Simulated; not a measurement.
The input, for the program:

```yaml
crystal:
  periodic: [false, false, false]
  atoms:
    - {symbol: Al, position_ang: [0.000000, -0.153504, 1.308389]}
    - {symbol: Al, position_ang: [0.000000, 0.153504, -1.308389]}
    - {symbol: H, position_ang: [0.000000, 1.143898, 2.282516]}
    - {symbol: H, position_ang: [0.000000, -1.143898, -2.282516]}
basis:
  gaussian: {orbitals: def2-SVP}
magnetization: {spin_polarized: true, initial_magnetization: 0}
hamiltonian: {xc: hf}
output: {forces: true, orbitals: {seedname: orbitals}}
```

```sh
$ dft run in.yaml --threads 1 --pin off --events-out ev --progress --plain --max-ram 2393MiB
```

Question: Roughly how long does this take on 1 thread of Intel Xeon, shared host, and how much host memory?

Answer: 3 s wall and 0.24 GiB.

```
422 factors; integrals over basis functions are off by at most 1.1e-3 eV
mean field evaluation 1: about -13190.2502 eV, gradient 6.2e0 eV
mean field evaluation 2: about -13190.2524 eV, gradient 6.2e0 eV
mean field evaluation 4: about -13190.8343 eV, gradient 4.7e-1 eV
mean field evaluation 8: about -13190.8403 eV, gradient 1.6e-5 eV
mean field evaluation 16: about -13191.2146 eV, gradient 1.7e-3 eV
mean field evaluation 32: about -13191.0590 eV, gradient 1.1e0 eV
mean field evaluation 64: about -13191.0333 eV, gradient 4.8e-1 eV
mean field evaluation 96: about -13191.1280 eV, gradient 8.5e-1 eV
mean field evaluation 128: about -13191.1644 eV, gradient 6.1e-1 eV
mean field -13191.21458896 eV, -484.7681948178 hartree, gradient 7.0e-6 eV, S^2 0.721916; 7 other end points of the search recorded, 0 dependent functions left out
the calculation of the forces begins
reference -13191.21458896 eV, -484.7681948178 hartree; 14, 14 occupied and 32, 32 virtual orbitals, 422 factors
Total energy: -13191.21458896 eV, -484.7681948178 hartree
Atom 0 at     0.000000    -0.153504     1.308389 Å, force     0.000000     0.182974     0.320528 eV/Å
Atom 1 at     0.000000     0.153504    -1.308389 Å, force    -0.000000    -0.182974    -0.320528 eV/Å
Atom 2 at     0.000000     1.143898     2.282516 Å, force    -0.000000    -0.203093    -0.152951 eV/Å
Atom 3 at     0.000000    -1.143898    -2.282516 Å, force     0.000000     0.203093     0.152951 eV/Å
Dipole moment:    -0.000000    -0.000000    -0.000000 e Å
```

Forces (eV/Å):
```
Al   0.000  0.183  0.321
Al   0.000 -0.183 -0.321
H    0.000 -0.203 -0.153
H    0.000  0.203  0.153
```
